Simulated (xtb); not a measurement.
H6Si2, triplet, at the geometry of the source list (a higher spin typed on purpose: for a closed-shell molecule this is an excited state). Base run: GFN2-xTB (xtb 6.7.1).

xtb was given this input:
```
$ xtb mol.xyz --gfn 2 --uhf 2 --json

# file mol.xyz
8

Si    -1.14690000     0.11660000    -0.01720000
Si     1.14690000    -0.11660000     0.01720000
H     -1.78900000    -0.78290000    -0.98080000
H     -1.56870000     1.47340000    -0.37910000
H     -1.76070000    -0.17030000     1.28310000
H      1.56870000    -1.47340000     0.37910000
H      1.78900000     0.78290000     0.98080000
H      1.76070000     0.17030000    -1.28310000
```

Each row names what was changed in the base input (with any setting that the change needs).

```tsv
change	ΔE vs base (kcal/mol)	SCF cycles
base	0.000	14
gbsa = thf	-2.00	12
file = coord	0.000	14
etemp = 1000	-1.93	11
acc = 0.1	0.000	15
```

ALPB and GBSA are two models with their own fitted parameters for each solvent, which aren't always the measured dielectric constant.
